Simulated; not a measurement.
in.yaml

```yaml
crystal:
  periodic: [false, false, false]
  atoms:
    - {symbol: Ge, position_ang: [0.000000, 0.000000, 0.000000]}
    - {symbol: N, position_ang: [0.000000, 0.000000, 1.821500]}
basis:
  gaussian: {orbitals: STO-3G}
total_charge: -1
correlation: {active_space: {ras: {orbitals: [5, 0, 3], electrons: 10, max_holes: 4, max_particles: 4}, fixed_orbitals: true}}
output: {forces: true}
```

```sh
$ dft run in.yaml --threads 1 --pin off --events-out ev --progress --plain --max-ram 2393MiB
```

Output:

```
244 factors; integrals over basis functions are off by at most 2.4e-5 eV
mean field evaluation 1: about -57284.3527 eV, gradient 5.1e0 eV
mean field evaluation 2: about -57284.3764 eV, gradient 5.1e0 eV
mean field evaluation 4: about -57284.4850 eV, gradient 2.5e0 eV
mean field evaluation 8: about -57284.5078 eV, gradient 1.9e-3 eV
mean field evaluation 16: about -57283.9853 eV, gradient 6.6e0 eV
mean field evaluation 32: about -57284.2006 eV, gradient 2.5e0 eV
mean field -57284.50781965 eV, -2105.1668335381 hartree, gradient 3.4e-6 eV, S^2 0.000000; 3 other end points of the search recorded, 0 dependent functions left out
reference -57284.50781965 eV, -2105.1668335381 hartree; 20, 20 occupied and 3, 3 virtual orbitals, 244 factors
state -57289.69852009 eV, -2105.3575882608 hartree
the calculation of the forces begins
Total energy: -57289.69852009 eV, -2105.3575882608 hartree
Atom 0 at     0.000000     0.000000     0.000000 Å, force    -0.000000     0.000000     6.235238 eV/Å
Atom 1 at     0.000000     0.000000     1.821500 Å, force     0.000000    -0.000000    -6.235238 eV/Å
Dipole moment:    -0.000000    -0.000000    -0.331727 e Å
```

Forces (eV/Å):
```
Ge   0.000  0.000  6.235
N    0.000  0.000 -6.235
```

Ran on 1 thread of Intel Xeon 6975P-C, shared host: 0.39 s wall, 0.08 GiB peak host memory.
